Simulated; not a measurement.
Pyrite RuS₂ was calculated with PBE-D3(BJ) (plane waves, PAW).

Numerical settings: plane-wave cutoff 520 eV, 6×6×6 k mesh, Fermi–Dirac smearing 0.01 eV, no spin polarisation, scalar-relativistic PAW data made under PBE.

Properties against volume:

Shape and atoms are relaxed at each volume.

```tsv
V (Å³/atom)	P (GPa)	direct gap at Γ (eV)	smallest gap on the k mesh (eV)
14.024	8.47	0.837	0.579
14.316	3.99	0.826	0.580
14.608	0.00	0.821	0.587
14.900	-3.55	0.816	0.592
15.193	-6.70	0.805	0.590
```

The fundamental gap (0.57 eV at the equilibrium volume, with added k points) lies elsewhere than Γ–Γ. The smallest gap on the k mesh changes with volume by about as little as the mesh misses it by, so that column shows no reliable trend.

Note: the bulk modulus comes from volumes at which shape and atoms were relaxed.

Spin–orbit coupling is not included.

The program is an electronic-structure code.
